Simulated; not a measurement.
Basis-set series for C$_{2}$H$_{4}$ClNS, SMILES `C/N=C(/S)Cl`. The species carries charge 0 and has multiplicity 1. Geometry: relaxed with PBE0-D4/def2-TZVP. It is one conformer, not always the lowest.

```tsv
functional	basis	functions	energy (Eh)	HOMO (eV)	LUMO (eV)
PBE0-D4	def2-SVP	98	-990.93843	-7.30	-0.10
PBE0-D4	def2-QZVPP	431	-991.41764	-7.46	-0.49
ωB97M-V	def2-SVP	98	-991.27492	-9.40	2.18
ωB97M-V	def2-QZVPP	431	-991.75590	-9.60	1.67
```

(1) Give the rows for def2-TZVPP. (An estimate is asked.)

## Answers

(1) The program gave:
| functional | basis | functions | energy (Eh) | HOMO (eV) | LUMO (eV) |
| --- | --- | --- | --- | --- | --- |
| PBE0-D4 | def2-TZVPP | 233 | -991.38481 | -7.43 | -0.40 |
| ωB97M-V | def2-TZVPP | 233 | -991.72460 | -9.56 | 1.81 |

Positive LUMOs are unbound and depend on the basis.

Wall times of runs on this molecule (9 atoms): PBE0-D4/def2-SVP single point, 0.85 s; PBE0-D4/def2-TZVP vibrational analysis, 96 s. They ran on 4 threads of Arm Neoverse V2. The hosts were shared, and the program was a development build.
